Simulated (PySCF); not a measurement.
Isomers of C5H11N, mass 85.089 u with the commonest isotopes. Theory: PBE0/pcSseg-1 in PySCF (dipole) on a GFN2-xTB geometry, gas phase. One conformer each, none proved a minimum here; rigid rotors.

**Question.** Order these by out-of-plane moment Σ m c² = (Ia + Ib − Ic)/2, largest first.
A. `[CH3:1][N:2]1[CH2:3][CH2:4][CH2:5][CH2:6]1` with C1–N2–C3–C4 -166°, N2–C3–C4–C5 20°, C3–C4–C5–C6 6°, C4–C5–C6–N2 -30°
B. `[CH3:1]/[CH:2]=[CH:3]/[CH2:4][NH:5][CH3:6]` with C2–C3–C4–N5 112°, C3–C4–N5–C6 68°
C. `[NH2:1][CH:2]1[CH2:3][CH2:4][CH2:5][CH2:6]1` with H–N1–C2–C3 61° and 180°, N1–C2–C3–C4 -108°, C2–C3–C4–C5 -36°, C3–C4–C5–C6 42°, C4–C5–C6–C2 -32°

**Answer.** C (19.79 u·Å²), B (15.07 u·Å²), A (10.37 u·Å²).

**Question.** Order these by rotational constant A, smallest first.
A. `[NH2:1][CH:2]1[CH2:3][CH2:4][CH2:5][CH2:6]1` with H–N1–C2–C3 61° and 180°, N1–C2–C3–C4 -108°, C2–C3–C4–C5 -36°, C3–C4–C5–C6 42°, C4–C5–C6–C2 -32°
B. `[CH3:1][CH2:2][CH2:3]/[CH:4]=[N:5]/[CH3:6]` with C1–C2–C3–C4 66°, C2–C3–C4–N5 -125°
C. `[CH3:1][N:2]1[CH2:3][CH2:4][CH2:5][CH2:6]1` with C1–N2–C3–C4 -166°, N2–C3–C4–C5 20°, C3–C4–C5–C6 6°, C4–C5–C6–N2 -30°
D. `[CH3:1]/[CH:2]=[CH:3]/[CH2:4][NH:5][CH3:6]` with C2–C3–C4–N5 112°, C3–C4–N5–C6 68°

**Answer.** A (5825 MHz), C (6713 MHz), B (7652 MHz), D (9392 MHz).

**Question.** Order these by rotational constant B, smallest first.
A. `[NH2:1][CH:2]1[CH2:3][CH2:4][CH2:5][CH2:6]1` with H–N1–C2–C3 61° and 180°, N1–C2–C3–C4 -108°, C2–C3–C4–C5 -36°, C3–C4–C5–C6 42°, C4–C5–C6–C2 -32°
B. `[CH3:1][CH2:2][CH2:3]/[CH:4]=[N:5]/[CH3:6]` with C1–C2–C3–C4 66°, C2–C3–C4–N5 -125°
C. `[CH3:1]/[CH:2]=[CH:3]/[CH2:4][NH:5][CH3:6]` with C2–C3–C4–N5 112°, C3–C4–N5–C6 68°

**Answer.** C (1509 MHz), B (1754 MHz), A (3207 MHz).

```csv
SMILES,point group,Ia (u·Å²),Ib (u·Å²),Ic (u·Å²),κ,μa (D),μb (D),μc (D)
C/C=C/CNC,C1,53.81,335.02,358.69,-0.98,0.93,0.81,0.14
NC1CCCC1,C1,86.76,157.59,204.77,-0.56,0.65,1.02,0.39
CCC/C=N/C,C1,66.04,288.09,323.98,-0.94,0.30,0.11,1.32
CN1CCCC1,near Cs,75.28,158.83,213.38,-0.63,0.08,0.01,0.53
```

Time and hardware: 4 timed runs behind this (PBE0/pcSseg-1 NMR shielding; inputs of 17 atoms) needed 14 to 19 s of wall time each, on one thread (processor not recorded).
